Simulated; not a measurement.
The input, for the program:

```yaml
crystal:
  periodic: [false, false, false]
  atoms:
    - {symbol: As, position_ang: [0.000439, 0.000043, -0.080052]}
    - {symbol: H, position_ang: [3.066387, 0.034077, 2.000359]}
    - {symbol: H, position_ang: [-1.579961, 2.646411, 1.976250]}
    - {symbol: H, position_ang: [-1.519089, -2.683665, 1.973737]}
basis:
  gaussian: {orbitals: 6-31G}
magnetization: {spin_polarized: true, initial_magnetization: 0}
correlation: {method: ccsd_t, electrons: outside_noble_gas}
accuracy: high
```

```sh
$ dft run in.yaml --threads 1 --pin off --events-out ev --progress --plain --max-ram 2393MiB
```

(1) Roughly how long does this take on 1 thread of Arm Neoverse V1, shared host, and how much host memory?

```
536 factors; integrals over basis functions are off by at most 6.8e-9 eV
mean field evaluation 1: about -60808.4258 eV, gradient 2.1e1 eV
mean field evaluation 2: about -60808.4251 eV, gradient 2.1e1 eV
mean field evaluation 4: about -60814.6873 eV, gradient 8.0e0 eV
mean field evaluation 8: about -60815.4015 eV, gradient 1.5e-1 eV
mean field evaluation 16: about -60815.4104 eV, gradient 7.8e-2 eV
mean field evaluation 32: about -60784.9024 eV, gradient 4.7e1 eV
mean field evaluation 64: about -60826.5142 eV, gradient 6.4e0 eV
mean field evaluation 96: about -60819.5709 eV, gradient 9.9e0 eV
mean field evaluation 128: about -60825.8496 eV, gradient 2.7e-4 eV
mean field evaluation 160: about -60825.9125 eV, gradient 5.3e-2 eV
...
cycle  27  -0.53592003 eV  change    2.9e-8 eV  update   3.1e-8
cycle  28  -0.53592000 eV  change    3.0e-8 eV  update   2.3e-8
cycle  29  -0.53591998 eV  change    1.9e-8 eV  update   1.7e-8
cycle  30  -0.53591996 eV  change    1.8e-8 eV  update   1.1e-8
cycle  31  -0.53591995 eV  change    6.5e-9 eV  update   5.6e-9
cycle  32  -0.53591995 eV  change    2.5e-9 eV  update   2.8e-9
cycle  33  -0.53591995 eV  change   9.2e-10 eV  update   1.6e-9
cycle  34  -0.53591995 eV  change   3.8e-10 eV  update   1.0e-9
cycle  35  -0.53591995 eV  change   3.0e-10 eV  update  7.4e-10
cycle  36  -0.53591995 eV  change   3.1e-10 eV  update  4.9e-10
perturbative correction -0.00656678 eV, -0.0002413247 hartree
Total energy: -60827.65316796 eV, -2235.3750234585 hartree
```

## Answers

(1) 5 s wall and 0.21 GiB.
